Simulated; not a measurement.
The first iterations of a band of CH5B + ClH (9 atoms, charge 0, multiplicity 1).

These are results of an electronic-structure code, RKS PBE0-D4/6-31G*, not measurements.

```yaml
movable_images: 7
climbing_image: yes
spring: 5.0 eV/Å²
optimiser: quadratic models (default)
start_path: through a guess of the saddle point
force_threshold: 0.05 eV/Å
iteration_limit: 60
end_points: relaxed
```

Initial state:

```xyz
9
Properties=species:S:1:pos:R:3
B -0.228 0.234 0.134
H -0.423 0.504 1.291
H 0.905 0.273 -0.264
C -1.424 0.104 -0.865
H -2.350 -0.269 -0.418
H -1.636 1.136 -1.196
H -1.197 -0.465 -1.772
Cl 0.097 -2.382 0.839
H 0.911 -2.059 1.780
```

Final state:

```xyz
9
Properties=species:S:1:pos:R:3
B -0.007 -0.759 -0.631
H -0.046 0.444 2.447
H 1.036 -0.184 -0.753
C -1.380 -0.074 -0.883
H -2.252 -0.688 -0.642
H -1.436 0.873 -0.330
H -1.436 0.209 -1.946
Cl 0.112 -2.453 -0.175
H 0.064 -0.292 2.443
```

| iteration | highest image above the first end (eV) | largest band force component (eV/Å) |
| --- | --- | --- |
| 1 | 1.847 | 3.895 |
| 2 | 0.680 | 1.868 |
| 3 | 0.344 | 0.865 |
| 4 | 0.306 | 0.654 |

Q: Does the band converge within its limit, and where does its top end?

A: The run converged. It ended after 13 iterations with the highest image 0.354 eV above the first end. A vibrational analysis at the climbing image gives one clearly imaginary mode, 747i cm⁻¹: a first-order saddle point. The orbitals stay closed-shell, which can raise the energy where a bond breaks towards radicals; this wasn't checked here.

The run took 2.7 min on 1 thread of Arm Neoverse V2 (shared host), peak memory 0.12 GiB.
